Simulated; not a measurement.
Reaction (substitution at a C–S bond): `CSC(C)F` + H₂S → `CC(F)S` + CH₃SH

Computed with an electronic-structure code on PBE0-D4/def2-TZVP structures; ΔE is electronic, products minus reactants. CBS: MP2 limit from def2 TZ/QZ plus the TZ coupled-cluster correction, frozen cores. This one scheme is used for every species. Functionals use def2-TZVPP. B3LYP here is the variant with VWN-RPA as its local correlation; programs differ in this. One conformer a species, not always the lowest.

```tsv
level	ΔE (kcal/mol)	difference from CCSD(T)/CBS
PBE-D4	2.2	-0.3
r2SCAN-D4	2.4	-0.1
PBE0-D4	2.1	-0.4
B3LYP-D4	2.2	-0.3
ωB97X-V	2.2	-0.3
ωB97M-V	2.3	-0.2
B2PLYP	1.7	-0.8
PBE	1.4	-1.1
r2SCAN	2.1	-0.4
PBE0	1.5	-1.0
B3LYP	1.1	-1.4
HF/def2-TZVPP	0.7	-1.8
MP2/def2-TZVPP	2.6	0.1
SCS-MP2/def2-TZVPP	2.1	-0.4
CCSD/def2-TZVPP	2.1	-0.4
CCSD(T)/def2-TZVPP	2.4	-0.1
HF/def2-QZVPP	0.7	-1.8
MP2/def2-QZVPP	2.7	0.2
SCS-MP2/def2-QZVPP	2.2	-0.3
HF/CBS(def2)	0.7	-1.8
MP2/CBS(def2)	2.7	0.2
CCSD/CBS(def2)	2.2	-0.3
CCSD(T)/CBS	2.5	0
```

Largest T1 diagnostic among the species: 0.011.

In def2-TZVPP, CCSD(T) changes the Hartree–Fock value by +1.7 kcal/mol (the triples alone add +0.3 kcal/mol) and MP2 changes it by +1.9 kcal/mol. The D4 term adds +1.1 kcal/mol with B3LYP and +0.7 kcal/mol with PBE0; it sums over pairs of atoms, weighted by their polarisabilities, and B3LYP, whose exchange is more repulsive, gets the larger term.

CCSD(T)/CBS has its own doubt, a few kJ/mol and more with outer-core shells, so smaller differences from it don't rank the levels.

Wall times of runs on species here (3 to 12 atoms): B97M-V/def2-TZVPP single point (3 runs), 0.55 to 17 s each; r2SCAN-D4/def2-TZVPP single point (4 runs), 0.45 to 10 s each; PBE0-D4/def2-TZVP vibrational analysis (3 runs), 2.9 s to 4.3 min each; CCSD(T)/def2-TZVPP single point (4 runs), 0.3 s to 2.6 min each. They ran on 2 to 4 threads of various Arm Neoverse and Intel Xeon processors (where recorded). Some hosts were shared, so the times are rough. The program was a development build.
